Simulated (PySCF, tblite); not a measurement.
# C₈H₉F₃O, a complex of two parts: infrared bands, interaction energy, NMR shifts, core binding energies and electronic excitations, part 2 of 4

tblite 0.8.0 and PySCF 2.14.0. Atoms count from 0, parts from 1. The steps go on from the part before.

### 5 NMR shieldings: PBE0/pcSseg-1

The job: settings as JSON, then the geometry in Å.

```
{"job": {"kind": "nmr", "xc": "PBE0", "basis": "pcSseg-1"}, "charge": 0, "multiplicity": 1, "parts": [{"atoms": "0-8", "charge": 0, "multiplicity": 1}, {"atoms": "9-20", "charge": 0, "multiplicity": 1}]}
O      1.212436    -0.354734     0.204247
C      0.118327     0.491242     0.348516
C     -1.187378    -0.176237    -0.100151
F     -1.275687    -0.329444    -1.424136
F     -1.329201    -1.397324     0.438890
F     -2.256140     0.540502     0.281384
H      1.148138    -1.085998     0.835995
H     -0.024727     0.821959     1.386677
H      0.292272     1.359295    -0.292258
C      1.566837    -1.048164     3.299561
C      1.290448     0.229230     3.760159
C     -0.013895     0.589804     4.058666
C     -1.041519    -0.327024     3.901951
C     -0.765196    -1.604811     3.444952
C      0.537911    -1.964324     3.140745
H      2.584170    -1.330625     3.071025
H      2.091380     0.942274     3.888373
H     -0.228313     1.585859     4.417741
H     -2.057978    -0.046344     4.135152
H     -1.564811    -2.319345     3.323372
H      0.752341    -2.962599     2.787231
```

Method: GIAO PBE0/pcSseg-1 NMR shielding, non-relativistic, gas phase.

What it wrote:

```text
coarse grid: 18616 points
cycle   1  E = -683.9298837092  dE =  1.969e+00  |g| = 1.056e+00  |ddm| = 4.172e+00
cycle   2  E = -683.7355151936  dE =  1.944e-01  |g| = 1.554e+00  |ddm| = 1.503e+00
cycle   3  E = -684.1259265373  dE = -3.904e-01  |g| = 8.571e-02  |ddm| = 8.658e-01
cycle   4  E = -684.1271120665  dE = -1.186e-03  |g| = 4.755e-02  |ddm| = 1.022e-01
cycle   5  E = -684.1276052980  dE = -4.932e-04  |g| = 9.436e-03  |ddm| = 4.513e-02
cycle   6  E = -684.1276175651  dE = -1.227e-05  |g| = 4.713e-03  |ddm| = 9.714e-03
cycle   7  E = -684.1276226549  dE = -5.090e-06  |g| = 6.862e-04  |ddm| = 4.487e-03
final grid: 184032 points
cycle   8  E = -684.2278572208  dE = -6.822e-05  |g| = 1.099e-02  |ddm| = 5.174e-02
cycle   9  E = -684.2278421918  dE =  1.503e-05  |g| = 1.452e-02  |ddm| = 1.893e-02
cycle  10  E = -684.2278829809  dE = -4.079e-05  |g| = 1.317e-03  |ddm| = 9.937e-03
cycle  11  E = -684.2278833225  dE = -3.416e-07  |g| = 3.187e-04  |ddm| = 1.245e-03
cycle  12  E = -684.2278833417  dE = -1.921e-08  |g| = 1.186e-04  |ddm| = 3.457e-04
cycle  13  E = -684.2278833447  dE = -3.012e-09  |g| = 5.042e-05  |ddm| = 1.496e-04
cycle  14  E = -684.2278833454  dE = -6.864e-10  |g| = 7.554e-06  |ddm| = 5.081e-05
converged SCF energy = -684.2278833454

GIAO shielding tensors (ppm)
atom      isotropic    diamagn.    paramagn.     s11        s22        s33       span
  0 O      298.380     394.164     -95.784    237.220    300.870    357.049    119.828
  1 C      120.060     249.156    -129.095    101.107    112.817    146.257     45.150
  2 C       53.935     246.826    -192.892     48.620     54.042     59.143     10.523
  3 F      263.382     476.159    -212.777    179.768    261.050    349.327    169.559
  4 F      266.000     478.869    -212.868    181.772    280.543    335.687    153.915
  5 F      263.438     475.522    -212.084    176.343    269.798    344.173    167.830
  6 H       31.560      38.145      -6.585     22.566     27.261     44.854     22.288
  7 H       29.642      35.605      -5.962     24.126     28.463     36.338     12.212
  8 H       28.309      31.948      -3.639     24.940     27.182     32.803      7.863
  9 C       52.037     255.094    -203.057    -61.383     35.927    181.568    242.951
 10 C       51.607     252.785    -201.178    -60.156     34.296    180.681    240.836
 11 C       51.055     254.547    -203.492    -62.318     34.956    180.529    242.847
 12 C       51.583     252.995    -201.411    -61.260     34.809    181.201    242.461
 13 C       48.291     252.080    -203.789    -65.454     28.281    182.047    247.501
 14 C       54.287     256.022    -201.735    -57.359     38.719    181.500    238.859
 15 H       23.982      31.339      -7.357     21.415     24.072     26.458      5.044
 16 H       23.854      30.189      -6.335     20.892     24.258     26.411      5.519
 17 H       23.871      30.126      -6.255     20.970     24.225     26.417      5.447
 18 H       23.923      29.937      -6.014     21.286     24.038     26.446      5.161
 19 H       23.805      30.621      -6.817     21.760     23.550     26.103      4.343
 20 H       24.107      32.087      -7.980     21.539     24.237     26.544      5.005

== part 1 alone, relaxed ==
coarse grid: 8376 points
cycle   1  E = -452.0514175799  dE =  9.436e-01  |g| = 1.017e+00  |ddm| = 2.485e+00
cycle   2  E = -451.8506803270  dE =  2.007e-01  |g| = 1.536e+00  |ddm| = 1.267e+00
cycle   3  E = -452.2236542903  dE = -3.730e-01  |g| = 5.267e-02  |ddm| = 7.964e-01
cycle   4  E = -452.2240073934  dE = -3.531e-04  |g| = 3.253e-02  |ddm| = 5.100e-02
cycle   5  E = -452.2242087331  dE = -2.013e-04  |g| = 7.440e-03  |ddm| = 2.187e-02
cycle   6  E = -452.2242164720  dE = -7.739e-06  |g| = 2.417e-03  |ddm| = 4.545e-03
final grid: 84552 points
cycle   7  E = -452.2872916790  dE = -3.389e-05  |g| = 8.256e-03  |ddm| = 1.828e-02
cycle   8  E = -452.2872793810  dE =  1.230e-05  |g| = 1.200e-02  |ddm| = 1.058e-02
cycle   9  E = -452.2873032576  dE = -2.388e-05  |g| = 3.956e-04  |ddm| = 6.256e-03
cycle  10  E = -452.2873032812  dE = -2.367e-08  |g| = 1.871e-04  |ddm| = 3.981e-04
cycle  11  E = -452.2873032879  dE = -6.689e-09  |g| = 4.973e-05  |ddm| = 1.356e-04
cycle  12  E = -452.2873032883  dE = -3.295e-10  |g| = 1.435e-05  |ddm| = 3.070e-05
converged SCF energy = -452.2873032883

GIAO shielding tensors (ppm)
atom      isotropic    diamagn.    paramagn.     s11        s22        s33       span
  0 O      322.487     386.582     -64.095    290.446    302.862    374.152     83.705
  1 C      119.085     244.391    -125.307     97.428    112.398    147.428     50.000
  2 C       53.149     241.229    -188.080     49.431     53.788     56.227      6.796
  3 F      264.942     472.750    -207.808    180.859    267.539    346.427    165.569
  4 F      269.718     474.231    -204.513    179.533    276.100    353.522    173.990
  5 F      265.559     472.309    -206.749    180.193    272.337    344.148    163.956
  6 H       30.651      31.205      -0.554     21.317     28.579     42.056     20.739
  7 H       27.488      28.567      -1.078     23.041     27.613     31.811      8.770
  8 H       27.517      27.711      -0.194     23.766     27.402     31.383      7.617

== part 2 alone, relaxed ==
coarse grid: 10240 points
cycle   1  E = -231.8684762172  dE =  1.010e+00  |g| = 3.279e-01  |ddm| = 3.331e+00
cycle   2  E = -231.8693664854  dE = -8.903e-04  |g| = 3.417e-01  |ddm| = 8.362e-01
cycle   3  E = -231.9000775658  dE = -3.071e-02  |g| = 1.659e-02  |ddm| = 3.408e-01
cycle   4  E = -231.9001296558  dE = -5.209e-05  |g| = 4.430e-03  |ddm| = 2.261e-02
cycle   5  E = -231.9001340081  dE = -4.352e-06  |g| = 2.234e-04  |ddm| = 4.736e-03
final grid: 99480 points
cycle   6  E = -231.9354487110  dE = -2.497e-05  |g| = 6.747e-03  |ddm| = 3.400e-02
cycle   7  E = -231.9354478537  dE =  8.574e-07  |g| = 7.125e-03  |ddm| = 1.408e-02
cycle   8  E = -231.9354610938  dE = -1.324e-05  |g| = 3.309e-04  |ddm| = 6.973e-03
cycle   9  E = -231.9354611089  dE = -1.509e-08  |g| = 1.920e-04  |ddm| = 4.162e-04
cycle  10  E = -231.9354611190  dE = -1.012e-08  |g| = 3.548e-05  |ddm| = 2.087e-04
cycle  11  E = -231.9354611193  dE = -2.996e-10  |g| = 1.433e-05  |ddm| = 4.221e-05
converged SCF energy = -231.9354611193

GIAO shielding tensors (ppm)
atom      isotropic    diamagn.    paramagn.     s11        s22        s33       span
  0 C       52.984     253.037    -200.054    -59.321     39.279    178.993    238.314
  1 C       52.975     253.042    -200.067    -59.341     39.274    178.992    238.333
  2 C       53.006     253.027    -200.021    -59.254     39.257    179.015    238.269
  3 C       53.014     253.022    -200.008    -59.222     39.238    179.026    238.248
  4 C       52.996     253.031    -200.035    -59.278     39.260    179.008    238.286
  5 C       52.996     253.032    -200.036    -59.283     39.262    179.008    238.291
  6 H       24.058      30.601      -6.543     20.833     24.291     27.049      6.216
  7 H       24.058      30.603      -6.544     20.833     24.291     27.052      6.219
  8 H       24.058      30.597      -6.540     20.833     24.293     27.047      6.214
  9 H       24.058      30.596      -6.538     20.833     24.295     27.047      6.214
 10 H       24.058      30.599      -6.541     20.832     24.293     27.049      6.217
 11 H       24.058      30.599      -6.541     20.833     24.292     27.049      6.215
```

Wall time 88 s (1 thread of Arm Neoverse V1, shared host); peak memory 1.2 GiB.

Shifts follow as δ = σ(reference) − σ, with reference shieldings (ppm) from runs at the same level and on the same kind of geometry: $^{1}$H TMS 31.72, $^{13}$C TMS 186.9, $^{19}$F CFCl3 170.9, $^{17}$O H2O 336.1. The references are single molecules in the gas phase, so shifts against H2O, NH3, PH3, H3PO4 or CFCl3 are not on the usual liquid scales and can be off by tens of ppm.

| atoms | environment | σ (ppm) | δ (ppm) |
| --- | --- | --- | --- |
| C13 | carbon bonded to 2 C, H | 48.3 | 138.6 |
| C11 | carbon bonded to 2 C, H | 51.1 | 135.9 |
| C12 | carbon bonded to 2 C, H | 51.6 | 135.3 |
| C10 | carbon bonded to 2 C, H | 51.6 | 135.3 |
| C9 | carbon bonded to 2 C, H | 52.0 | 134.9 |
| C2 | carbon bonded to C, 3 F | 53.9 | 133.0 |
| C14 | carbon bonded to 2 C, H | 54.3 | 132.6 |
| C1 | carbon bonded to C, O, 2 H | 120.1 | 66.9 |
| H19 | hydrogen on a carbon bonded to 2 C | 23.80 | 7.91 |
| H16 | hydrogen on a carbon bonded to 2 C | 23.85 | 7.86 |
| H17 | hydrogen on a carbon bonded to 2 C | 23.87 | 7.85 |
| H18 | hydrogen on a carbon bonded to 2 C | 23.92 | 7.79 |
| H15 | hydrogen on a carbon bonded to 2 C | 23.98 | 7.74 |
| H20 | hydrogen on a carbon bonded to 2 C | 24.11 | 7.61 |
| H8 | hydrogen on a carbon bonded to C, O | 28.31 | 3.41 |
| H7 | hydrogen on a carbon bonded to C, O | 29.64 | 2.07 |
| H6 | hydrogen on an oxygen bonded to C | 31.56 | 0.16 |
| O0 | oxygen bonded to C, H | 298.4 | 37.7 |
| F3 | fluorine bonded to C | 263.4 | -92.4 |
| F5 | fluorine bonded to C | 263.4 | -92.5 |
| F4 | fluorine bonded to C | 266.0 | -95.1 |

The run also stored atomic charges by several schemes (e):

| atoms | Mulliken | IAO | Hirshfeld | ESP fit |
| --- | --- | --- | --- | --- |
| O0 | -0.45 | -0.53 | -0.23 | -0.54 |
| C1 | 0.01 | -0.09 | -0.02 | 0.02 |
| C2 | 0.73 | 0.79 | 0.25 | 0.42 |
| F3 | -0.26 | -0.28 | -0.10 | -0.16 |
| F4 | -0.28 | -0.29 | -0.09 | -0.15 |
| F5 | -0.28 | -0.29 | -0.10 | -0.19 |
| C9 | -0.11 | -0.16 | -0.04 | -0.17 |
| C10 | -0.08 | -0.15 | -0.04 | -0.11 |
| C11 | -0.11 | -0.15 | -0.04 | -0.16 |
| C12 | -0.09 | -0.15 | -0.04 | -0.11 |
| C13 | -0.06 | -0.14 | -0.04 | -0.16 |
| C14 | -0.14 | -0.17 | -0.05 | -0.12 |

Mayer bond orders: O0–C1 0.98, C1–C2 0.99, C2–F3 1.02, C2–F4 0.98, C2–F5 0.99, C9–C10 1.43, C10–C11 1.44, C11–C12 1.43, C12–C13 1.44, C13–C14 1.42, C14–C9 1.43.

Ring of atoms C9, C10, C11, C12, C13, C14: NICS(0) -8.1, NICS(1) -11.0, NICS(1)zz -32.2 ppm (means of both faces).

What binding changes (parts relaxed alone, same level, their own basis):

| atom | σ alone (ppm) | σ in the cluster | shift on binding (ppm) |
| --- | --- | --- | --- |
| O0 | 322.49 | 298.38 | +24.11 |
| C13 | 53.00 | 48.29 | +4.71 |
| F4 | 269.72 | 266.00 | +3.72 |
| F5 | 265.56 | 263.44 | +2.12 |
| C11 | 53.01 | 51.06 | +1.95 |
| H7 | 27.49 | 29.64 | -2.15 |
| H6 | 30.65 | 31.56 | -0.91 |
| H8 | 27.52 | 28.31 | -0.79 |
| H19 | 24.06 | 23.80 | +0.25 |

### 6 Core-electron binding energies: SCAN, X2C

Same as in step 5 but for these lines:

```diff
@@ -1,2 +1,2 @@
-{"job": {"kind": "nmr", "xc": "PBE0", "basis": "pcSseg-1"}, "charge": 0, "multiplicity": 1, "parts": [{"atoms": "0-8", "charge": 0, "multiplicity": 1}, {"atoms": "9-20", "charge": 0, "multiplicity": 1}]}
+{"job": {"kind": "xps", "holes": 3}, "charge": 0, "multiplicity": 1, "parts": [{"atoms": "0-8", "charge": 0, "multiplicity": 1}, {"atoms": "9-20", "charge": 0, "multiplicity": 1}]}
 O      1.212436    -0.354734     0.204247
```

Level: delta-SCF UKS SCAN, pcX-2 on the ionised atom, pcseg-1 elsewhere, spin-free X2C.

What it wrote:

```text
ground state, core basis on atom 0 (O), 244 functions
  cycle   1  E = -684.88942326  |g| = 1.09e+00
  cycle   2  E = -684.47811677  |g| = 1.90e+00
  cycle   3  E = -685.10382852  |g| = 1.77e-01
  cycle   4  E = -685.10958042  |g| = 7.63e-02
  cycle   5  E = -685.11072954  |g| = 2.53e-02
  cycle   6  E = -685.11082348  |g| = 1.33e-02
  cycle   7  E = -685.11086547  |g| = 4.59e-03
  cycle   8  E = -685.11087196  |g| = 2.02e-03
  cycle   9  E = -685.11087087  |g| = 2.71e-04
  E(ground) = -685.11912373 Eh
hole in O 1s of atom 0
  cycle   1  E = -664.49207246  |g| = 2.22e+00
  cycle   2  E = -660.84725489  |g| = 3.02e+00
  cycle   3  E = -664.33038969  |g| = 1.23e+00
  cycle   4  E = -665.23865245  |g| = 3.76e-01
  cycle   5  E = -665.26820745  |g| = 2.61e-01
  cycle   6  E = -665.29137742  |g| = 1.18e-01
  cycle   7  E = -665.29866646  |g| = 2.48e-02
  cycle   8  E = -665.29893165  |g| = 1.33e-02
  cycle   9  E = -665.29900532  |g| = 2.43e-03
  cycle  10  E = -665.29900757  |g| = 1.52e-03
  cycle  11  E = -665.29900813  |g| = 8.06e-04
  cycle  12  E = -665.29900996  |g| = 5.43e-04
  cycle  13  E = -665.29900957  |g| = 3.01e-04
  E(ion) = -665.30905709 Eh   <S^2> = 0.7622   hole on atom = 1.000   binding energy = 539.059 eV
ground state, core basis on atom 1 (C), 244 functions
  cycle   1  E = -685.08555420  |g| = 6.67e-02
  cycle   2  E = -685.08504955  |g| = 6.43e-02
  cycle   3  E = -685.08566104  |g| = 2.82e-02
  cycle   4  E = -685.08580390  |g| = 4.31e-03
  cycle   5  E = -685.08580892  |g| = 1.09e-03
  cycle   6  E = -685.08580719  |g| = 3.28e-04
  E(ground) = -685.09565943 Eh
hole in C 1s of atom 1
  cycle   1  E = -673.76694431  |g| = 1.51e+00
  cycle   2  E = -670.43689847  |g| = 2.74e+00
  cycle   3  E = -673.92319456  |g| = 9.01e-01
  cycle   4  E = -674.23406349  |g| = 4.63e-01
  cycle   5  E = -674.30449611  |g| = 1.68e-01
  cycle   6  E = -674.31208758  |g| = 9.44e-02
  cycle   7  E = -674.31643852  |g| = 2.63e-02
  cycle   8  E = -674.31678216  |g| = 1.05e-02
  cycle   9  E = -674.31684608  |g| = 3.96e-03
  cycle  10  E = -674.31685389  |g| = 2.32e-03
  cycle  11  E = -674.31685770  |g| = 8.84e-04
  cycle  12  E = -674.31685801  |g| = 7.30e-04
  cycle  13  E = -674.31685803  |g| = 2.88e-04
  E(ion) = -674.32736810 Eh   <S^2> = 0.7720   hole on atom = 1.000   binding energy = 293.020 eV
ground state, core basis on atom 9 (C), 244 functions
  cycle   1  E = -685.08287659  |g| = 5.90e-02
  cycle   2  E = -685.08279684  |g| = 2.90e-02
  cycle   3  E = -685.08280729  |g| = 2.77e-02
  cycle   4  E = -685.08297835  |g| = 5.21e-03
  cycle   5  E = -685.08298734  |g| = 1.41e-03
  cycle   6  E = -685.08298951  |g| = 2.67e-04
  E(ground) = -685.09367330 Eh
hole in C 1s of atom 9
  cycle   1  E = -673.81926956  |g| = 1.52e+00
  cycle   2  E = -672.66131966  |g| = 2.06e+00
  cycle   3  E = -674.18570652  |g| = 6.12e-01
  cycle   4  E = -674.27421001  |g| = 4.58e-01
  cycle   5  E = -674.40145371  |g| = 9.62e-02
  cycle   6  E = -674.40507179  |g| = 3.66e-02
  cycle   7  E = -674.40569856  |g| = 1.30e-02
  cycle   8  E = -674.40584094  |g| = 7.56e-03
  cycle   9  E = -674.40592120  |g| = 5.60e-03
  cycle  10  E = -674.40603858  |g| = 5.05e-03
  cycle  11  E = -674.40612178  |g| = 4.49e-03
  cycle  12  E = -674.40626761  |g| = 3.50e-03
  cycle  13  E = -674.40631488  |g| = 2.47e-03
  cycle  14  E = -674.40631890  |g| = 1.09e-03
  cycle  15  E = -674.40632029  |g| = 8.83e-04
  cycle  16  E = -674.40632203  |g| = 6.27e-04
  cycle  17  E = -674.40632141  |g| = 1.87e-04
  E(ion) = -674.41608721 Eh   <S^2> = 0.8245   hole on atom = 1.000   binding energy = 290.552 eV

== part 1 alone, relaxed ==
ground state, core basis on atom 0 (O), 130 functions
  cycle   1  E = -452.76921266  |g| = 1.02e+00
  cycle   2  E = -452.37225879  |g| = 1.84e+00
  cycle   3  E = -452.94035677  |g| = 1.09e-01
  cycle   4  E = -452.94190218  |g| = 6.56e-02
  cycle   5  E = -452.94264627  |g| = 1.69e-02
  cycle   6  E = -452.94268370  |g| = 7.26e-03
  cycle   7  E = -452.94269462  |g| = 1.88e-03
  cycle   8  E = -452.94269339  |g| = 6.29e-04
  cycle   9  E = -452.94269341  |g| = 1.56e-04
  E(ground) = -452.93664999 Eh
hole in O 1s of atom 0
  cycle   1  E = -432.30967566  |g| = 2.21e+00
  cycle   2  E = -431.91032219  |g| = 2.16e+00
  cycle   3  E = -433.04924676  |g| = 4.33e-01
  cycle   4  E = -433.07636723  |g| = 2.88e-01
  cycle   5  E = -433.10166549  |g| = 6.14e-02
  cycle   6  E = -433.10281283  |g| = 1.73e-02
  cycle   7  E = -433.10291114  |g| = 6.20e-03
  cycle   8  E = -433.10292209  |g| = 3.25e-03
  cycle   9  E = -433.10292600  |g| = 8.77e-04
  cycle  10  E = -433.10292637  |g| = 3.99e-04
  E(ion) = -433.09882483 Eh   <S^2> = 0.7621   hole on atom = 1.000   binding energy = 539.815 eV
ground state, core basis on atom 1 (C), 130 functions
  cycle   1  E = -452.91714300  |g| = 6.64e-02
  cycle   2  E = -452.91667569  |g| = 6.28e-02
  cycle   3  E = -452.91725214  |g| = 2.77e-02
  cycle   4  E = -452.91739018  |g| = 3.37e-03
  cycle   5  E = -452.91739110  |g| = 6.22e-04
  cycle   6  E = -452.91739263  |g| = 1.97e-04
  E(ground) = -452.91291561 Eh
hole in C 1s of atom 1
  cycle   1  E = -441.58533448  |g| = 1.50e+00
  cycle   2  E = -440.76865174  |g| = 1.97e+00
  cycle   3  E = -442.05160135  |g| = 4.64e-01
  cycle   4  E = -442.10005306  |g| = 2.78e-01
  cycle   5  E = -442.12577742  |g| = 4.88e-02
  cycle   6  E = -442.12656486  |g| = 1.58e-02
  cycle   7  E = -442.12664565  |g| = 9.33e-03
  cycle   8  E = -442.12667772  |g| = 4.11e-03
  cycle   9  E = -442.12668870  |g| = 1.46e-03
  cycle  10  E = -442.12668993  |g| = 8.89e-04
  cycle  11  E = -442.12669034  |g| = 3.89e-04
  E(ion) = -442.12316490 Eh   <S^2> = 0.7722   hole on atom = 1.000   binding energy = 293.604 eV

== part 2 alone, relaxed ==
ground state, core basis on atom 0 (C), 145 functions
  cycle   1  E = -232.12946137  |g| = 4.47e-01
  cycle   2  E = -232.10165735  |g| = 5.57e-01
  cycle   3  E = -232.18737820  |g| = 3.80e-02
  cycle   4  E = -232.18758883  |g| = 2.08e-02
  cycle   5  E = -232.18763157  |g| = 1.70e-02
  cycle   6  E = -232.18771859  |g| = 1.07e-03
  cycle   7  E = -232.18771814  |g| = 9.34e-04
  cycle   8  E = -232.18771950  |g| = 6.06e-05
  E(ground) = -232.19764709 Eh
hole in C 1s of atom 0
  cycle   1  E = -220.94002120  |g| = 1.52e+00
  cycle   2  E = -219.83193541  |g| = 2.04e+00
  cycle   3  E = -221.31069362  |g| = 6.01e-01
  cycle   4  E = -221.39911614  |g| = 4.44e-01
  cycle   5  E = -221.51896356  |g| = 9.23e-02
  cycle   6  E = -221.52240585  |g| = 3.07e-02
  cycle   7  E = -221.52291818  |g| = 1.06e-02
  cycle   8  E = -221.52305644  |g| = 6.69e-03
  cycle   9  E = -221.52314640  |g| = 6.04e-03
  cycle  10  E = -221.52325924  |g| = 5.46e-03
  cycle  11  E = -221.52335380  |g| = 5.04e-03
  cycle  12  E = -221.52359580  |g| = 3.01e-03
  cycle  13  E = -221.52360364  |g| = 1.41e-03
  cycle  14  E = -221.52361225  |g| = 8.19e-04
  cycle  15  E = -221.52361226  |g| = 7.41e-04
  cycle  16  E = -221.52361283  |g| = 4.15e-04
  E(ion) = -221.53257071 Eh   <S^2> = 0.8283   hole on atom = 1.000   binding energy = 290.212 eV
```

It took 2.3 min on 1 thread of Arm Neoverse V1, shared host; peak memory 0.54 GiB.

Binding energies by hole, beside the orbital energy of the ground state; the difference holds orbital relaxation and, for a density functional, its self-interaction error:

| hole | stands for | environment | ΔSCF (eV) | −ε (eV) | ⟨S²⟩ |
| --- | --- | --- | --- | --- | --- |
| O1s on O0 | O0 | oxygen bonded to C, H | 539.06 | 517.1 | 0.762 |
| C1s on C1 | C1 | carbon bonded to C, O, 2 H | 293.02 | 275.7 | 0.772 |
| C1s on C9 | C9 | carbon bonded to 2 C, H | 290.55 | 274.1 | 0.824 |

Against the parts alone, each relaxed by itself:

| hole | alone (eV) | in the cluster | change (eV) |
| --- | --- | --- | --- |
| O1s on O0 | 539.81 | 539.06 | -0.76 |
| C1s on C1 | 293.60 | 293.02 | -0.58 |
| C1s on C9 | 290.21 | 290.55 | +0.34 |

(Continued in part 3 of 4.)
